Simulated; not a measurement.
Input file:

```yaml
crystal:
  periodic: [false, false, false]
  atoms:
    - {symbol: Cl, position_ang: [-0.027722, -0.199131, 2.032786]}
    - {symbol: C, position_ang: [-0.028555, 0.719012, 0.560739]}
    - {symbol: Ge, position_ang: [0.019409, -0.046487, -1.095023]}
    - {symbol: H, position_ang: [-0.083368, 1.786573, 0.733384]}
basis:
  gaussian: {orbitals: cc-pVDZ}
magnetization: {spin_polarized: false}
correlation: {method: ccsd, electrons: outside_noble_gas, diis_vectors: 2}
scf: {lower_state_search: off}
```

```sh
$ dft run in.yaml --threads 1 --pin off --events-out ev --progress --plain --max-ram 2393MiB
```

Log:

```
these checks for a lower state are left out or cut short: stability, starts, cluster_reference, orbital_swaps, neighbouring_geometries, increment
701 factors; integrals over basis functions are off by at most 1.1e-3 eV
mean field evaluation 1: about -70019.0395 eV, gradient 1.9e1 eV
mean field evaluation 2: about -70019.0724 eV, gradient 1.9e1 eV
mean field evaluation 4: about -70020.5765 eV, gradient 2.8e0 eV
mean field evaluation 8: about -70020.6272 eV, gradient 1.1e-3 eV
mean field -70020.62720091 eV, -2573.2105879478 hartree, gradient 4.0e-6 eV, S^2 0.000000; 0 other end points of the search recorded, 0 dependent functions left out
20 core orbitals not correlated: weight in the atoms' cores, before any rotation towards them, 0.999 or more for the frozen orbitals, at most 0.001 for the correlated occupied ones
reference -70020.62720091 eV, -2573.2105879478 hartree; 8, 8 occupied and 36, 36 virtual orbitals, 701 factors
second order -9.35670188 eV of doubles, -0.00000000 eV of singles
cycle   1  -9.78468771 eV  change   -4.3e-1 eV  update   9.1e-2
cycle   2  -10.12673992 eV  change   -3.4e-1 eV  update   3.4e-2
cycle   3  -10.20643629 eV  change   -8.0e-2 eV  update   1.5e-2
cycle   4  -10.21052489 eV  change   -4.1e-3 eV  update   4.5e-3
cycle   5  -10.21030302 eV  change    2.2e-4 eV  update   2.0e-3
cycle   6  -10.20863764 eV  change    1.7e-3 eV  update   7.6e-4
cycle   7  -10.20803503 eV  change    6.0e-4 eV  update   3.6e-4
cycle   8  -10.20759492 eV  change    4.4e-4 eV  update   1.8e-4
cycle   9  -10.20744064 eV  change    1.5e-4 eV  update   9.3e-5
cycle  10  -10.20738673 eV  change    5.4e-5 eV  update   4.8e-5
cycle  11  -10.20734968 eV  change    3.7e-5 eV  update   2.7e-5
cycle  12  -10.20734134 eV  change    8.3e-6 eV  update   1.4e-5
Total energy: -70030.83454226 eV, -2573.5857008234 hartree
Checks for a lower state left out: stability, starts, cluster_reference, orbital_swaps, neighbouring_geometries, increment
```

Ran on 1 thread of Intel Xeon, shared host: 4.7 s wall, 0.13 GiB peak host memory.
